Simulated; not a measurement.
Input (CCSD(T)/6-31G*):

Input:
```yaml
crystal:
  periodic: [false, false, false]
  atoms:
    - {symbol: Na, position_ang: [-0.00000000, -0.00000000, -2.00393830]}
    - {symbol: Na, position_ang: [0.00000000, 0.00000000, 2.00393830]}
basis:
  gaussian:
    orbitals: 6-31G*
total_charge: 1
magnetization: {spin_polarized: true, initial_magnetization: 1}
correlation: {method: ccsd_t, electrons: outside_noble_gas}
```

End of the output:

```
integrals: 0.01 GiB planned
318 factors; integrals over basis functions are off by at most 4.8e-4 eV
mean field: 0.06 GiB planned
mean field evaluation 1: about -8803.6477 eV, gradient 1.7e0 eV
mean field evaluation 2: about -8803.6489 eV, gradient 1.7e0 eV
mean field evaluation 4: about -8803.8334 eV, gradient 1.2e-1 eV
mean field evaluation 8: about -8803.8335 eV, gradient 6.4e-5 eV
mean field evaluation 16: about -8801.8253 eV, gradient 6.5e-1 eV
mean field evaluation 32: about -8801.9924 eV, gradient 3.7e0 eV
mean field -8803.83353108 eV, -323.5349148146 hartree, gradient 2.4e-6 eV, S^2 0.750024; 3 other end points of the search recorded, 0 dependent functions left out
determinant -8803.83353108 eV, -323.5349148146 hartree, with singles and doubles -8803.83353108 eV, -323.5349148146 hartree
determinant -8801.84965625 eV, -323.4620087594 hartree, with singles and doubles -8801.84965626 eV, -323.4620087597 hartree
determinant -8800.91364456 eV, -323.4276109642 hartree, with singles and doubles -8800.91364456 eV, -323.4276109642 hartree
determinant -8800.39895625 eV, -323.4086965175 hartree, with singles and doubles -8800.39895623 eV, -323.4086965166 hartree
10 core orbitals not correlated
reference -8803.83353108 eV, -323.5349148146 hartree; 1, 0 occupied and 27, 28 virtual orbitals, 318 factors
second order 0.00000000 eV of doubles, -0.00000000 eV of singles
coupled cluster: 0.05 GiB planned
cycle   1  -0.00000000 eV  change  -1.6e-14 eV  update   1.2e-8
perturbative correction 0.00000000 eV, 0.0000000000 hartree
Total energy: -8803.83353108 eV, -323.5349148146 hartree
```
